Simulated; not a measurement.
**Two structures, one formula**

The two ends of one reaction step of C3H5NO, closed shell (PBE0-D4/def2-TZVP).

A:

```
atom    x (Å)    y (Å)    z (Å)
  H1  -1.1539  -1.6337  -1.4678
  N2  -0.6466  -0.8584  -1.0772
  C3  -0.4096  -0.8898   0.2618
  C4   0.4318   0.2050   0.8150
  C5   0.5792   1.4090   0.2783
  O6  -0.8774  -1.7424   0.9890
  H7  -0.0669  -0.3144  -1.6892
  H8   0.8795  -0.0411   1.7716
  H9   0.0920   1.6925  -0.6488
 H10   1.1718   2.1733   0.7673
```

B:

H1  (-1.240, -2.386, -0.072)
N2  (-0.598, -0.707, -1.418)
C3  (-0.360, -0.748, -0.176)
C4  (0.360, 0.218, 0.675)
C5  (0.650, 1.459, 0.311)
O6  (-0.787, -1.799, 0.548)
H7  (-0.202, 0.122, -1.848)
H8  (0.633, -0.147, 1.660)
H9  (0.362, 1.858, -0.656)
H10  (1.181, 2.128, 0.977)
(Å)

Basis: def2-TZVPP; cores frozen in the correlated methods. B3LYP uses VWN-RPA correlation.

Which structure is lower at CCSD(T), and by how much? (To be estimated.)

Computed: A, by 43.7 kJ/mol (electronic energy, against the other). By their contacts, A is C₃H₅NO (C=CC(N)=O) and B is C₃H₅NO (C=CC(=N)O).

All methods give the same order:

| method | E(B) − E(A) (kJ/mol) |
| --- | --- |
| SPW92 | 49.5 |
| PBE-D4 | 50.7 |
| BLYP-D4 | 51.0 |
| r2SCAN-D4 | 51.2 |
| B97M-V | 49.2 |
| PBE0-D4 | 51.1 |
| B3LYP-D4 | 51.5 |
| r2SCAN0-D4 | 51.3 |
| BHLYP-D4 | 52.4 |
| CAM-B3LYP-D4 | 51.7 |
| wB97X-V | 51.3 |
| wB97M-V | 48.1 |
| B2PLYP | 50.3 |
| PBE-QIDH | 50.4 |
| RPA on PBE | 43.2 |
| HF | 54.6 |
| MP2 | 46.9 |
| CCSD | 44.8 |
| CCSD(T) | 43.7 |

T1 diagnostic: at most 0.015. The restricted Hartree–Fock reference is unstable towards an unrestricted one at one or more of these structures.

For scale, one of the runs: CCSD(T)/def2-TZVPP, 225 basis functions, launched by `dft run in.yaml --threads 4 --pin off --events-out ev --progress --plain --max-ram 9574MiB`. The run took 96 s on 4 CPU threads of an Arm Neoverse V1 (shared host), with 4 GiB of host memory at its peak.
